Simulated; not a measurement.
`CC(F)OCF` + `O=CO` → `O=COCF` + `CC(O)F`  (substitution at a C–O bond)

Calculated with an electronic-structure code (gas phase, PBE0-D4/def2-TZVP geometries, no zero-point term in ΔE). CCSD(T)/CBS adds triple-zeta CCSD(T) − MP2 to the extrapolated MP2 energy (def2 sets, frozen cores). This one scheme is used for every species. DFT in def2-TZVPP. B3LYP here is the variant with VWN-RPA as its local correlation; programs differ in this. One conformer a species, not always the lowest.

(1) Is it downhill or uphill in electronic energy at CCSD(T)/CBS, and by how much? (Estimate.)

(2) What do these levels give: r2SCAN-D4, B3LYP-D4, ωB97M-V, PBE, B3LYP, MP2/def2-TZVPP, SCS-MP2/def2-TZVPP, CCSD/def2-TZVPP, CCSD(T)/def2-TZVPP, HF/def2-QZVPP, MP2/def2-QZVPP, SCS-MP2/def2-QZVPP? (Best estimate.)

Largest T1 diagnostic among the species: 0.016.

Results:

(1) Computed: Uphill: ΔE = +0.15 eV.

(2) The program gave: r2SCAN-D4 0.17, B3LYP-D4 0.17, ωB97M-V 0.17, PBE 0.17, B3LYP 0.16, MP2/def2-TZVPP 0.16, SCS-MP2/def2-TZVPP 0.15, CCSD/def2-TZVPP 0.16, CCSD(T)/def2-TZVPP 0.16, HF/def2-QZVPP 0.15, MP2/def2-QZVPP 0.16, SCS-MP2/def2-QZVPP 0.15 eV.

Wall times of runs on species here: CCSD(T)/def2-QZVPP single point (2 runs), 16 s to 8 min each. They ran on 2 threads of AMD EPYC or AMD EPYC 7R13, plus one NVIDIA H100 GPU for one of the runs. Shared hosts and GPUs; development build.
